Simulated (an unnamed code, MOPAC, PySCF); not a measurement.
Dimer: H2O (SMILES O) (first 3 atoms) with CH4O (SMILES CO); geometry from B3LYP-D3(BJ)/def2-TZVP.
(charge 0, multiplicity 1):
```xyz
9

O      0.14488    -0.00836    -0.15267
H     -0.32317    -0.70631    -0.62398
H     -0.14575     0.81884    -0.55223
C      0.64971    -0.25063     3.43851
O     -0.51654    -0.06248     2.66025
H      1.15171    -1.20006     3.21446
H      0.34596    -0.26628     4.48564
H      1.37517     0.56155     3.30555
H     -0.26326    -0.04801     1.72473
```

Interaction energies are E(AB) − E(A) − E(B) at the monomers' geometry in the complex; basis-set methods are counterpoise corrected. Rows marked so take none.

Correlated levels freeze the cores. CBS: X⁻³ extrapolation of the correlation energy, Hartree–Fock from the larger set. Rows in 3-21G, 6-31G*, STO-3G carry no dispersion term and start afresh at each structure (6-31G* with six Cartesian d functions). MP2/6-31G* freezes PySCF's default core. The state reached by AM1, PM3, PM7 isn't checked; PM7 holds dispersion and hydrogen-bond terms.

Programs: unnamed code (Gaussian basis) for Hartree–Fock, density functionals and correlated methods; MOPAC for AM1, PM3, PM7 (differences of heats of formation); PySCF for 3-21G rows, 6-31G* rows, STO-3G rows, the dispersion terms. Values without a source in brackets are computed.

Other levels give for the interaction energy: PBE/def2-TZVPPD -20.6; B3LYP/def2-TZVPPD -18.4; B3LYP-D3(BJ)/def2-TZVPPD -21.9; wB97M-V/def2-TZVPPD -21.3; MP2/CBS(aug-cc-pVTZ, aug-cc-pVQZ) + ΔCCSD(T)/aug-cc-pVDZ -21.2 kJ/mol.

Task: What do these common cheap choices give for the same quantity: AM1, PM3, PM7, HF/STO-3G (no counterpoise), HF/6-31G*, HF/6-31G* (no counterpoise), B3LYP/3-21G (no counterpoise), MP2/6-31G* (no counterpoise)?

Result: AM1 -9.8; PM3 -12.0; PM7 -18.4; HF/STO-3G (no counterpoise) -24.8; HF/6-31G* -19.5; HF/6-31G* (no counterpoise) -23.6; B3LYP/3-21G (no counterpoise) -58.5; MP2/6-31G* (no counterpoise) -30.9 kJ/mol. They span -58.5 to -9.8 kJ/mol.

The unnamed code is a first-principles code.
